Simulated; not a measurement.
Smallest direct gap on the k points sampled of spinel CdIn2S4 at several levels of theory

No measured value is used here.

**Question.** Put these levels in order of the smallest direct gap on the k points sampled that they give for spinel CdIn2S4, smallest first: Hartree–Fock, LDA, r²SCAN0.

**Answer.** LDA (1.16 eV), r²SCAN0 (3.52 eV), Hartree–Fock (9.13 eV)

At these levels the smallest gap is indirect and lower: LDA 1.04, Hartree–Fock 8.95, r²SCAN0 3.37 eV. Computed values are for a static lattice. Levels without +SOC have no spin–orbit coupling; where heavier elements are present it shifts gaps, mostly down, and can invert bands.  Values are at a published cubic cell (a = 10.84 Å, atoms relaxed with PBEsol), the same for all levels. Cutoffs and k meshes differ between the levels. The program's density-functional and Hartree–Fock values are scalar-relativistic unless marked +SOC, with PAW data made under PBE.
